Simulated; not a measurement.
Input for the program: R-B97M-V/def2-TZVPPD on CH5N (SMILES CN) with ghost functions. Files ending in .json are basis or fitting sets from the Basis Set Exchange.

Input:
```yaml
crystal:
  periodic: [false, false, false]
  atoms:
    - {symbol: C, position_ang: [-0.16183850, 0.74581251, 3.36498978]}
    - {symbol: N, position_ang: [0.07303548, -0.68857416, 3.20940084]}
    - {symbol: H, position_ang: [0.22557977, 1.07124101, 4.33177886]}
    - {symbol: H, position_ang: [-1.23650981, 0.93543199, 3.36761168]}
    - {symbol: H, position_ang: [0.28933845, 1.37897300, 2.58881868]}
    - {symbol: H, position_ang: [1.06508181, -0.89276420, 3.21696124]}
    - {symbol: H, position_ang: [-0.28608244, -1.01388700, 2.32028111]}
basis:
  gaussian:
    orbitals: def2-TZVPPD.json
    ghost_atoms:
      - {symbol: C, position_ang: [-0.00543151, -0.04465795, -0.38546212]}
      - {symbol: H, position_ang: [0.10063666, 0.34509718, -1.39671866]}
      - {symbol: H, position_ang: [-0.25792949, -1.10336403, -0.43294956]}
      - {symbol: H, position_ang: [0.93168140, 0.08321853, 0.15411926]}
      - {symbol: H, position_ang: [-0.79695280, 0.49801530, 0.12965853]}
hamiltonian:
  xc: {name: B97M-V}
scf: {lower_state_search: off}
```

It printed:

```
WARN dft: RAYON_NUM_THREADS=1 ignored (pool sized by the plan → 1); use --threads N
Functional definition: B97M-V
these checks for a lower state are left out or cut short: stability, starts, cluster_reference, orbital_swaps, neighbouring_geometries, increment
integrals: 0.14 GiB planned
1012 factors; their error is unknown
mean field: 1.33 GiB planned
mean field evaluation 1: about -2601.6591 eV, gradient 5.9e1 eV
mean field evaluation 2: about -2587.2427 eV, gradient 9.5e1 eV
mean field evaluation 4: about -2609.1282 eV, gradient 6.1e0 eV
mean field evaluation 8: about -2609.2116 eV, gradient 2.7e-2 eV
mean field evaluation 16: about -2609.1883 eV, gradient 2.6e-5 eV
mean field -2609.18832829 eV, -95.8859024933 hartree, gradient 5.3e-6 eV, S^2 0.000000; 0 other end points of the search recorded, 0 dependent functions left out
reference -2609.18838456 eV, -95.8859045611 hartree; 9, 9 occupied and 255, 255 virtual orbitals, 1012 factors
Total energy: -2609.18838456 eV, -95.8859045611 hartree
Checks for a lower state left out: stability, starts, cluster_reference, orbital_swaps, neighbouring_geometries, increment
```

The run converged.

Cost: very roughly 6 core-seconds.
